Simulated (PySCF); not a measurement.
# C4H11OS+: NMR shifts, electronic excitations and K edges in gas and solvents

Aim: compute the NMR shifts, electronic excitations and K edges of C4H11OS+ (`CC[S+](C)(C)=O`), and see what a dielectric continuum does where one was used.

Computed with PySCF 2.14.0, with density-fitted response routines of our own, on a single molecule, in the gas phase or a continuum. Atoms are numbered from 0 throughout.

## 1. The molecule as given

17 atoms, charge 1, multiplicity 1; geometry from: GFN2-xTB. The atoms were then displaced at random by about 0.01 Å, so the start is not that level's minimum.

Bonds of the start (Å): C0–C1 1.49, C1–S2 1.81, S2–C3 1.85, S2–C4 1.80, S2–O5 1.43, C0–H6 1.08, C0–H7 1.08, C0–H8 1.11, C1–H9 1.08, C1–H10 1.09, C3–H11 1.07, C3–H12 1.05, C3–H13 1.08, C4–H14 1.07, C4–H15 1.11, C4–H16 1.09.

## 2. Geometry optimisation at PBE0-D3(BJ)/def2-SVP

What the job is given:

```
{"job": {"xc": "PBE0", "basis": "def2-SVP", "d3": "d3bj", "grid": 1, "shake": 0.01, "kind": "geom"}, "charge": 1, "multiplicity": 1}
C     -2.063910    -0.694870     0.468780
C     -0.733670    -1.031920    -0.108080
S      0.486070     0.209810     0.400850
C      2.171830    -0.387130    -0.062690
C      0.220530     1.702980    -0.560350
O      0.432160     0.479260     1.803890
H     -2.774150    -1.483560     0.281470
H     -1.995720    -0.515290     1.534430
H     -2.488740     0.236480     0.028130
H     -0.720860    -1.047480    -1.183090
H     -0.385560    -1.984450     0.293280
H      2.154000    -0.617910    -1.111630
H      2.841950     0.389090     0.164670
H      2.341580    -1.275170     0.532870
H      0.301880     1.468500    -1.605530
H      0.961450     2.464510    -0.250530
H     -0.765340     2.098970    -0.317370
```

Launch:

```console
$ OMP_NUM_THREADS=1 python probes_run.py task.json out
```

One launch serves the whole session: the jobs run in the order shown.

The log of the run:

```text
step   0  E = -631.43923676  max force = 0.050869
step   1  E = -631.44677302  max force = 0.009741
step   2  E = -631.44860134  max force = 0.003541
step   3  E = -631.44879519  max force = 0.000876
step   4  E = -631.44884107  max force = 0.000494
step   5  E = -631.44888066  max force = 0.001022
step   6  E = -631.44891206  max force = 0.001273
step   7  E = -631.44892775  max force = 0.000840
step   8  E = -631.44893010  max force = 0.000339
optimisation converged
```

Run time: 1.9 min. Hardware: 1 thread of Arm Neoverse N1, shared host; peak memory 0.64 GiB.

Step by step:

| step | energy from step 0 (eV) | largest force component (eV/Å) |
| --- | --- | --- |
| 0 | 0.0000 | 2.6158 |
| 1 | -0.2051 | 0.5009 |
| 2 | -0.2548 | 0.1821 |
| 3 | -0.2601 | 0.0450 |
| 4 | -0.2613 | 0.0254 |
| 5 | -0.2624 | 0.0526 |
| 6 | -0.2633 | 0.0655 |
| 7 | -0.2637 | 0.0432 |
| 8 | -0.2638 | 0.0174 |

Close pairs (by a distance rule), those that changed most:

| bond | before (Å) | after (Å) | change (Å) |
| --- | --- | --- | --- |
| S2–C3 | 1.847 | 1.773 | -0.074 |
| C3–H12 | 1.050 | 1.099 | +0.049 |
| C0–C1 | 1.489 | 1.516 | +0.027 |
| C1–H9 | 1.075 | 1.102 | +0.027 |
| S2–O5 | 1.430 | 1.456 | +0.026 |
| C3–H11 | 1.074 | 1.099 | +0.025 |
| C4–H14 | 1.074 | 1.099 | +0.025 |
| S2–C4 | 1.796 | 1.774 | -0.022 |

The next job starts from the end point, and lists it.

| at the end point | value |
| --- | --- |
| point group (found at 0.08 Å tolerance) | C1 |
| rotational constants (GHz, main isotopes) | 3.850, 2.219, 2.132 |

## 3. Shielding tensors: PBE0/pcSseg-1 in chloroform

What the job is given:

```
{"job": {"kind": "nmr", "xc": "PBE0", "basis": "pcSseg-1", "solvent": "chloroform", "pop": true}, "charge": 1, "multiplicity": 1}
C     -2.185246    -0.179461     0.272141
C     -0.882936    -0.833661    -0.143639
S      0.519918     0.100015     0.470162
C      1.966260    -0.833942     0.046499
C      0.612743     1.597141    -0.476512
O      0.423220     0.358293     1.899498
H     -3.012793    -0.839443    -0.024306
H     -2.229010    -0.046770     1.361989
H     -2.345730     0.790236    -0.219911
H     -0.753835    -0.938459    -1.233127
H     -0.747304    -1.820682     0.329046
H      1.994386    -1.035869    -1.033230
H      2.831686    -0.238190     0.370548
H      1.914423    -1.765290     0.628564
H      0.722130     1.373368    -1.546678
H      1.478569     2.153060    -0.088723
H     -0.308688     2.160258    -0.272972
```

Level: GIAO PBE0/pcSseg-1 NMR shielding, non-relativistic, IEF-PCM chloroform.

The log of the run:

```text
coarse grid: 13880 points
cycle   1  E = -631.5526861214  dE =  1.108e+00  |g| = 9.026e-01  |ddm| = 3.503e+00
cycle   2  E = -631.0790832135  dE =  4.736e-01  |g| = 1.804e+00  |ddm| = 2.375e+00
cycle   3  E = -631.7058670048  dE = -6.268e-01  |g| = 1.806e-01  |ddm| = 1.793e+00
cycle   4  E = -631.7123420030  dE = -6.475e-03  |g| = 6.615e-02  |ddm| = 2.004e-01
cycle   5  E = -631.7132983254  dE = -9.563e-04  |g| = 4.838e-03  |ddm| = 5.329e-02
cycle   6  E = -631.7133029166  dE = -4.591e-06  |g| = 2.235e-03  |ddm| = 5.776e-03
final grid: 126880 points
cycle   7  E = -631.7619722880  dE = -1.964e-05  |g| = 1.237e-02  |ddm| = 2.607e-02
cycle   8  E = -631.7619343108  dE =  3.798e-05  |g| = 1.852e-02  |ddm| = 2.402e-02
cycle   9  E = -631.7620041903  dE = -6.988e-05  |g| = 2.998e-03  |ddm| = 1.575e-02
cycle  10  E = -631.7620058577  dE = -1.667e-06  |g| = 1.265e-04  |ddm| = 2.274e-03
cycle  11  E = -631.7620058604  dE = -2.680e-09  |g| = 7.163e-05  |ddm| = 1.601e-04
cycle  12  E = -631.7620058616  dE = -1.229e-09  |g| = 1.697e-05  |ddm| = 6.685e-05
cycle  13  E = -631.7620058617  dE = -7.049e-11  |g| = 3.395e-06  |ddm| = 1.644e-05
converged SCF energy = -631.7620058617

GIAO shielding tensors (ppm)
atom      isotropic    diamagn.    paramagn.     s11        s22        s33       span
  0 C      179.357     247.508     -68.151    172.958    177.188    187.925     14.966
  1 C      130.484     260.071    -129.587    101.838    119.361    170.253     68.415
  2 S      212.413    1057.699    -845.286    116.644    118.251    402.345    285.701
  3 C      142.161     256.155    -113.994    114.051    126.647    185.784     71.733
  4 C      146.259     257.727    -111.467    112.942    138.480    187.355     74.413
  5 O      239.616     398.407    -158.791     77.000    306.149    335.698    258.698
  6 H       29.315      26.900       2.415     24.391     26.142     37.412     13.021
  7 H       29.394      29.267       0.127     24.303     28.368     35.510     11.207
  8 H       29.791      29.700       0.092     24.602     28.601     36.170     11.568
  9 H       28.116      32.799      -4.683     23.983     27.421     32.942      8.959
 10 H       27.624      31.849      -4.225     22.804     27.767     32.302      9.497
 11 H       28.204      29.824      -1.620     24.547     25.781     34.285      9.737
 12 H       27.478      27.790      -0.312     23.857     25.232     33.345      9.488
 13 H       27.685      28.718      -1.033     24.004     25.532     33.518      9.513
 14 H       28.537      30.601      -2.064     24.924     25.642     35.046     10.122
 15 H       27.707      28.530      -0.823     24.240     25.395     33.487      9.247
 16 H       27.442      30.320      -2.878     23.065     26.749     32.513      9.448
```

Wall time 34 s (1 thread of Arm Neoverse N1, shared host); peak memory 0.83 GiB.

Shifts follow as δ = σ(reference) − σ, with reference shieldings (ppm) from runs at the same level and on the same kind of geometry: 1H TMS 31.25, 13C TMS 185.2, 17O H2O 341.0, 33S CS2 495. The references are single molecules in the same continuum, so shifts against H2O, NH3, PH3, H3PO4 or CFCl3 are not on the usual liquid scales and can be off by tens of ppm. Atoms listed in one row are averaged.

| atoms | environment | σ (ppm) | δ (ppm) |
| --- | --- | --- | --- |
| C1 | sp3 CH2 bonded to S | 130.5 | 54.7 |
| C3, C4 | methyl carbon bonded to S | 144.2 | 41.0 |
| C0 | methyl carbon | 179.4 | 5.8 |
| H11, H12, H13, H14, H15, H16 | hydrogen on a methyl carbon bonded to S | 27.84 | 3.40 |
| H9, H10 | hydrogen on an sp3 CH2 bonded to S | 27.87 | 3.38 |
| H6, H7, H8 | hydrogen on a methyl carbon | 29.50 | 1.75 |
| S2 | sulfur bonded to 3 C, O | 212 | 283 |
| O5 | S=O oxygen | 239.6 | 101.4 |

Charges from the same density, by scheme (e):

| atoms | Mulliken | IAO | Hirshfeld | ESP fit |
| --- | --- | --- | --- | --- |
| C0 | -0.28 | -0.43 | -0.10 | -0.31 |
| C1 | -0.35 | -0.41 | -0.03 | -0.09 |
| S2 | 0.58 | 1.69 | 0.59 | 0.90 |
| C3, C4 | -0.33 | -0.59 | -0.07 | -0.67 |
| O5 | -0.52 | -0.85 | -0.29 | -0.47 |

Mayer bond orders: C0–C1 1.03, C1–S2 0.86, S2–C3 0.92, S2–C4 0.91, S2–O5 1.67.

## 4. Nuclear shieldings: PBE0/pcSseg-1 in dichloromethane

Settings changed since step 3:

```diff
@@ -1,2 +1,2 @@
-{"job": {"kind": "nmr", "xc": "PBE0", "basis": "pcSseg-1", "solvent": "chloroform", "pop": true}, "charge": 1, "multiplicity": 1}
+{"job": {"kind": "nmr", "xc": "PBE0", "basis": "pcSseg-1", "solvent": "dichloromethane", "pop": false}, "charge": 1, "multiplicity": 1}
 C     -2.185246    -0.179461     0.272141
```

Method: GIAO PBE0/pcSseg-1 NMR shielding, non-relativistic, IEF-PCM dichloromethane.

The log of the run:

```text
coarse grid: 13880 points
cycle   1  E = -631.5661209558  dE =  1.094e+00  |g| = 8.973e-01  |ddm| = 3.503e+00
cycle   2  E = -631.1268723885  dE =  4.392e-01  |g| = 1.754e+00  |ddm| = 2.286e+00
cycle   3  E = -631.7170440225  dE = -5.902e-01  |g| = 1.753e-01  |ddm| = 1.713e+00
cycle   4  E = -631.7231287460  dE = -6.085e-03  |g| = 6.242e-02  |ddm| = 1.896e-01
cycle   5  E = -631.7239819455  dE = -8.532e-04  |g| = 4.474e-03  |ddm| = 5.031e-02
cycle   6  E = -631.7239858393  dE = -3.894e-06  |g| = 2.075e-03  |ddm| = 5.366e-03
final grid: 126880 points
cycle   7  E = -631.7726520527  dE = -2.024e-05  |g| = 1.222e-02  |ddm| = 2.589e-02
cycle   8  E = -631.7726168567  dE =  3.520e-05  |g| = 1.805e-02  |ddm| = 2.329e-02
cycle   9  E = -631.7726832996  dE = -6.644e-05  |g| = 2.886e-03  |ddm| = 1.510e-02
cycle  10  E = -631.7726848378  dE = -1.538e-06  |g| = 1.164e-04  |ddm| = 2.170e-03
cycle  11  E = -631.7726848400  dE = -2.183e-09  |g| = 6.838e-05  |ddm| = 1.477e-04
cycle  12  E = -631.7726848411  dE = -1.116e-09  |g| = 1.626e-05  |ddm| = 6.368e-05
cycle  13  E = -631.7726848412  dE = -6.253e-11  |g| = 3.235e-06  |ddm| = 1.540e-05
converged SCF energy = -631.7726848412

GIAO shielding tensors (ppm)
atom      isotropic    diamagn.    paramagn.     s11        s22        s33       span
  0 C      179.364     247.596     -68.231    172.975    177.169    187.949     14.973
  1 C      130.669     259.887    -129.219    102.096    119.396    170.515     68.419
  2 S      210.699    1057.743    -847.044    116.157    117.419    398.521    282.364
  3 C      142.173     256.054    -113.880    113.783    126.826    185.911     72.128
  4 C      146.245     257.651    -111.407    112.657    138.646    187.431     74.774
  5 O      242.415     398.784    -156.369     83.126    307.209    336.911    253.785
  6 H       29.363      26.976       2.387     24.453     26.204     37.433     12.980
  7 H       29.472      29.390       0.082     24.394     28.476     35.545     11.151
  8 H       29.767      29.729       0.038     24.580     28.582     36.139     11.559
  9 H       28.033      32.689      -4.655     23.877     27.314     32.908      9.031
 10 H       27.595      31.804      -4.208     22.752     27.739     32.294      9.542
 11 H       28.131      29.744      -1.613     24.452     25.703     34.238      9.786
 12 H       27.477      27.777      -0.300     23.845     25.236     33.350      9.505
 13 H       27.683      28.712      -1.029     23.987     25.536     33.525      9.538
 14 H       28.459      30.520      -2.062     24.830     25.554     34.993     10.162
 15 H       27.705      28.521      -0.816     24.223     25.399     33.492      9.269
 16 H       27.447      30.327      -2.880     23.062     26.755     32.524      9.462
```

Wall time 31 s (1 thread of Arm Neoverse N1, shared host); peak memory 0.91 GiB.

This run: δ C1 54.7, C3 41.1, C0 6.0, S2 285, H9 3.43, H11 3.43 ppm (means over like atoms).

(Continued in part 2 of 2.)
